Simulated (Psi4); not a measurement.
# OMP2/def2-SVPD (density fitting for correlation) run of [SiPH4]− (SMILES [SiH2-]P)

What is the energy change on altering one bond length of [SiPH4]− at OMP2/def2-SVPD (density fitting for correlation)? 

Program for the calculation: Psi4 1.11.

6 further runs of the same task are left out: 4 that didn't finish, 2 set aside as unsound or not needed.

### Step 1. Starting point

[SiPH4]− has 6 atoms, charge -1, and is taken as a singlet. SMILES: `[SiH2-]P`. The coordinates come from a GFN2-xTB relaxation. This is one conformer, not always the lowest.

Bond lengths: Si1–P2 2.225 Å, Si1–H3 1.503 Å, Si1–H4 1.503 Å, P2–H5 1.375 Å, P2–H6 1.375 Å. Angles: Si1–P2–H5 94.0°, Si1–P2–H6 94.1°, P2–Si1–H3 96.4°, P2–Si1–H4 96.5°, H5–P2–H6 91.3°, H3–Si1–H4 96.7°.

### Step 2. The energy at OMP2/def2-SVPD (density fitting for correlation)

The input, job.dat:

```
memory 1.6 GB

molecule system {
  -1 1
  Si
  P 1 r2
  H 1 r3 2 a3
  H 1 r4 3 a4 2 d4
  H 2 r5 1 a5 4 d5
  H 2 r6 5 a6 1 d6

  r2 = 2.22526
  r3 = 1.50319
  a3 = 96.40894
  r4 = 1.50317
  a4 = 96.65156
  d4 = -97.34055
  r5 = 1.375351
  a5 = 94.04167
  d5 = -85.81217
  r6 = 1.375473
  a6 = 91.34573
  d6 = 94.19419
  symmetry c1
}

set basis def2-SVPD
set puream true
set e_convergence 1e-09
set d_convergence 1e-08
set scf_type pk
set num_frozen_docc 10

e_tot, wfn = energy("omp2", return_wfn=True)
print_variables()
```

Command:

```bash
$ psi4 -i job.dat -o job.out -n 1
```

job.out:

```text
[...]
  Running in c1 symmetry.
[...]
  Nuclear repulsion =   83.574547660481159
[...]
  Multiplicity = 1
[...]
  Nalpha       = 17
  Nbeta        = 17
[...]
    Number of basis functions: 80
[...]
   @RHF iter   1:  -631.70451277700465   -4.29074e-01   2.95948e-03 DIIS/ADIIS
[...]
   @RHF iter  11:  -631.76984330050618   -1.47793e-11   7.61369e-09 DIIS
[...]
    Orbital Energies [Eh]
    ---------------------
    Doubly Occupied:
       1A    -79.708879     2A    -68.508123     3A     -7.279944
       4A     -5.878139     5A     -5.179383     6A     -5.178606
       7A     -5.177447     8A     -3.987376     9A     -3.986802
      10A     -3.985504    11A     -0.669223    12A     -0.454491
      13A     -0.348727    14A     -0.240728    15A     -0.238575
      16A     -0.193143    17A     -0.059235
[...]
  @RHF Final Energy:  -631.76984330050618
   => Energetics <=
    Nuclear Repulsion Energy =             83.5745476604811586
    One-Electron Energy =               -1048.5401352209426022
    Two-Electron Energy =                 333.1957442599552905
    Total Energy =                       -631.7698433005061815
[...]
 Multipole Moments:
 ------------------------------------------------------------------------------------
     Multipole            Electronic (a.u.)      Nuclear  (a.u.)        Total (a.u.)
 ------------------------------------------------------------------------------------
 L = 1.  Multiply by 2.5417464519 to convert [e a0] to [Debye]
 Dipole X            :         -0.0790430            0.0314180           -0.0476250
 Dipole Y            :         -0.0830214            0.0425495           -0.0404719
 Dipole Z            :          2.5797676           -1.3264096            1.2533580
 Magnitude           :                                                    1.2549153
[...]
	Warning: cc_lambda option is changed to TRUE
	For this residual convergence, default PCG convergence is:     1.00e-07
[...]
	DF-MP2 Total Energy (a.u.)         :  -632.02309905406526
[...]
	DF-MP2 Total Energy (a.u.)         :  -632.02676193489606
[...]
	DF-OMP2 Total Energy (a.u.)        :  -632.02676193489970
[...]
```

It took 6 s on 1 thread of Intel Xeon 6975P-C (Granite Rapids), shared host; peak memory 0.26 GiB.

### Step 3. The distorted shape, same level

The input, h4psi.xyz:

```xyz
6
H4PSi
Si     0.065287    -1.115952    -0.407482
P     -0.647593     0.975278    -0.142262
H     -0.679453    -1.696692     0.761998
H     -0.934443    -1.504212    -1.460722
H      0.115037     1.469338    -1.174682
H      0.619350     1.391730     1.048840
```

The input, h4psi.py:

```python
import psi4

psi4.set_memory('1600 MB')
psi4.set_num_threads(1)
psi4.core.set_output_file('output.dat', False)

with open('h4psi.xyz') as f:
    atoms = ''.join(f.readlines()[2:])
m = psi4.geometry('-1 1\n' + atoms + 'symmetry c1')

options = {'basis': 'def2-SVPD', 'reference': 'rhf', 'puream': True, 'e_convergence': 1e-09, 'd_convergence': 1e-08, 'scf_type': 'pk', 'num_frozen_docc': 10}
psi4.set_options(options)

energy_value = psi4.energy('omp2', molecule=m)
print(f'omp2 energy: {energy_value:.10f} Eh')
for k, v in sorted(psi4.core.scalar_variables().items()):
    print(f'{k:45s} {v:18.10f}')
```

Command:

```bash
$ python h4psi.py
```

output.dat:

```text
[...]
  Running in c1 symmetry.
[...]
  Nuclear repulsion =   81.947885657956490
[...]
  Multiplicity = 1
[...]
  Nalpha       = 17
  Nbeta        = 17
[...]
    Number of basis functions: 80
[...]
   @RHF iter   1:  -631.66474114908533   -5.87664e-01   3.06384e-03 DIIS/ADIIS
[...]
   @RHF iter  12:  -631.74010631738838   -6.70752e-12   4.36695e-09 DIIS
[...]
    Orbital Energies [Eh]
    ---------------------
    Doubly Occupied:
       1A    -79.741609     2A    -68.511578     3A     -7.306985
       4A     -5.881837     5A     -5.205808     6A     -5.205027
       7A     -5.203931     8A     -3.990982     9A     -3.990387
      10A     -3.989138    11A     -0.649008    12A     -0.453732
      13A     -0.314374    14A     -0.245548    15A     -0.227113
      16A     -0.199699    17A     -0.062938
[...]
  @RHF Final Energy:  -631.74010631738838
   => Energetics <=
    Nuclear Repulsion Energy =             81.9478856579564905
    One-Electron Energy =               -1045.0165984642324020
    Two-Electron Energy =                 331.3286064888874307
    Total Energy =                       -631.7401063173884950
[...]
 Multipole Moments:
 ------------------------------------------------------------------------------------
     Multipole            Electronic (a.u.)      Nuclear  (a.u.)        Total (a.u.)
 ------------------------------------------------------------------------------------
 L = 1.  Multiply by 2.5417464519 to convert [e a0] to [Debye]
 Dipole X            :         -1.1749996            0.6383511           -0.5366485
 Dipole Y            :          2.2228130           -1.1788741            1.0439389
 Dipole Z            :         -0.2142696            0.1022909           -0.1119787
 Magnitude           :                                                    1.1791264
[...]
	Warning: cc_lambda option is changed to TRUE
	For this residual convergence, default PCG convergence is:     1.00e-07
[...]
	DF-MP2 Total Energy (a.u.)         :  -631.99530904349888
[...]
	DF-MP2 Total Energy (a.u.)         :  -631.99973468053338
[...]
	DF-OMP2 Total Energy (a.u.)        :  -631.99973468053179
[...]
```

Standard output:

```text
omp2 energy: -631.9997346805 Eh
CURRENT CORRELATION ENERGY                         -0.2596283631
CURRENT ENERGY                                   -631.9997346805
CURRENT REFERENCE ENERGY                         -631.7401063174
DD SOLVATION ENERGY                                 0.0000000000
HF KINETIC ENERGY                                 631.4856520084
HF POTENTIAL ENERGY                             -1263.2257583258
HF TOTAL ENERGY                                  -631.7401063174
HF VIRIAL RATIO                                     2.0004029455
MP2 CORRELATION ENERGY                             -0.2552027261
MP2 DOUBLES ENERGY                                 -0.2552027261
MP2 SINGLES ENERGY                                  0.0000000000
MP2 TOTAL ENERGY                                 -631.9953090435
NUCLEAR REPULSION ENERGY                           81.9478856580
OMP2 CORRELATION ENERGY                            -0.2596283631
OMP2 REFERENCE CORRECTION ENERGY                    0.0044274738
OMP2 TOTAL ENERGY                                -631.9997346805
ONE-ELECTRON ENERGY                             -1045.0165984642
PCM POLARIZATION ENERGY                             0.0000000000
PE ENERGY                                           0.0000000000
SCF ITERATION ENERGY                             -631.7401063174
SCF ITERATIONS                                     12.0000000000
SCF TOTAL ENERGY                                 -631.7401063174
SCS(N)-MP2 CORRELATION ENERGY                     631.7401063174
SCS(N)-MP2 TOTAL ENERGY                             0.0000000000
SCS(N)-OMP2 CORRELATION ENERGY                    631.7401063174
SCS(N)-OMP2 TOTAL ENERGY                            0.0000000000
SCS-MP2 CORRELATION ENERGY                        631.7401063174
SCS-MP2 TOTAL ENERGY                                0.0000000000
SCS-OMP2 CORRELATION ENERGY                       631.7401063174
SCS-OMP2 TOTAL ENERGY                               0.0000000000
SOS-MP2 CORRELATION ENERGY                        631.7401063174
SOS-MP2 TOTAL ENERGY                                0.0000000000
SOS-OMP2 CORRELATION ENERGY                       631.7401063174
SOS-OMP2 TOTAL ENERGY                               0.0000000000
TWO-ELECTRON ENERGY                               331.3286064889
```

Wall time 5.7 s (1 thread of Intel Xeon 6975P-C (Granite Rapids), shared host); peak memory 0.26 GiB.

### Step 4. Summary of results

At OMP2/def2-SVPD (density fitting for correlation), 10 core orbitals frozen:

| quantity | value |
| --- | --- |
| first shape: total energy | -632.02676 Eh |
| first shape: HOMO energy (Hartree–Fock orbitals) | -1.61 eV |
| first shape: LUMO energy (Hartree–Fock orbitals) | 6.77 eV |
| first shape: HOMO–LUMO gap (to an unbound level, set by the basis) | 8.38 eV |
| first shape: correlation energy (10 core orbitals frozen) | -256.9 mEh |
| distorted shape: total energy | -631.99973 Eh |
| distorted shape: HOMO energy (Hartree–Fock orbitals) | -1.71 eV |
| distorted shape: LUMO energy (Hartree–Fock orbitals) | 6.51 eV |
| distorted shape: HOMO–LUMO gap (to an unbound level, set by the basis) | 8.22 eV |
| distorted shape: correlation energy (10 core orbitals frozen) | -259.6 mEh |
| energy change with the P2–H6 bond stretched from 1.375 to 1.788 Å | 0.735 eV |

In words: With the P2–H6 bond stretched from 1.375 to 1.788 Å the energy rises by 0.74 eV (17.0 kcal/mol). The first shape isn't relaxed at this level, so the change isn't measured from a minimum.
